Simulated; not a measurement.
Input file:

```yaml
crystal:
  periodic: [false, false, false]
  atoms:
    - {symbol: Si, position_ang: [0.000000, -0.126318, 0.517390]}
    - {symbol: C, position_ang: [0.000000, 0.033135, -1.315595]}
    - {symbol: H, position_ang: [0.000000, 3.124934, 1.260074]}
basis:
  gaussian: {orbitals: 6-31G}
magnetization: {spin_polarized: false, initial_magnetization: 3}
correlation: {method: fic_nevpt4_sd, electrons: valence, active_space: {window: {electrons: 3, orbitals: 7}}}
```

```sh
$ dft run in.yaml --threads 1 --pin off --events-out ev --progress --plain --max-ram 2393MiB
```

The program prints:

```
301 factors; integrals over basis functions are off by at most 1.2e-4 eV
mean field evaluation 1: about -8896.1738 eV, gradient 8.7e0 eV
mean field evaluation 2: about -8896.1761 eV, gradient 8.7e0 eV
mean field evaluation 4: about -8898.5253 eV, gradient 4.6e0 eV
mean field evaluation 8: about -8899.1355 eV, gradient 8.7e-1 eV
mean field evaluation 16: about -8899.1935 eV, gradient 1.0e-5 eV
mean field evaluation 32: about -8899.1991 eV, gradient 2.1e-2 eV
mean field evaluation 64: about -8894.9260 eV, gradient 2.2e-6 eV
mean field evaluation 96: about -8896.8698 eV, gradient 1.6e0 eV
mean field evaluation 128: about -8899.2082 eV, gradient 1.1e-2 eV
mean field evaluation 160: about -8899.1935 eV, gradient 6.0e-5 eV
mean field evaluation 192: about -8899.1532 eV, gradient 5.7e-1 eV
mean field evaluation 224: about -8894.9220 eV, gradient 4.3e-2 eV
mean field -8899.20830440 eV, -327.0398730867 hartree, gradient 1.7e-6 eV, S^2 3.750000; 17 other end points of the search recorded, 0 dependent functions left out
reference -8899.20830440 eV, -327.0398730867 hartree; 12, 9 occupied and 12, 15 virtual orbitals, 301 factors
state -8899.53066830 eV, -327.0517197414 hartree
state -8899.53066830 eV, -327.0517197414 hartree; corrected -8902.14737954 eV, -327.1478821059 hartree
state -8899.36418296 eV, -327.0456015180 hartree
state -8899.36418296 eV, -327.0456015180 hartree; corrected -8902.95854046 eV, -327.1776917198 hartree
state -8899.36418296 eV, -327.0456015180 hartree; corrected -8902.95854046 eV, -327.1776917198 hartree
state -8897.91521350 eV, -326.9923528726 hartree
state -8897.91521350 eV, -326.9923528726 hartree; corrected -8902.04185976 eV, -327.1440043255 hartree
state -8899.36418296 eV, -327.0456015180 hartree; corrected -8902.95854046 eV, -327.1776917198 hartree
WARN: the results are in doubt because another end's mean lies 0.166 eV lower, and its corrected mean 0.811 eV higher
Total energy: -8902.95854046 eV, -327.1776917198 hartree
In doubt: another end's mean lies 0.166 eV lower, and its corrected mean 0.811 eV higher
```

Natural occupations: 1.0000 0.9946 0.9946 0.0051 0.0051 0.0002 0.0002.

Ran on 1 thread of AMD EPYC 9R14, shared host: 4.8 s wall, 0.19 GiB peak host memory.
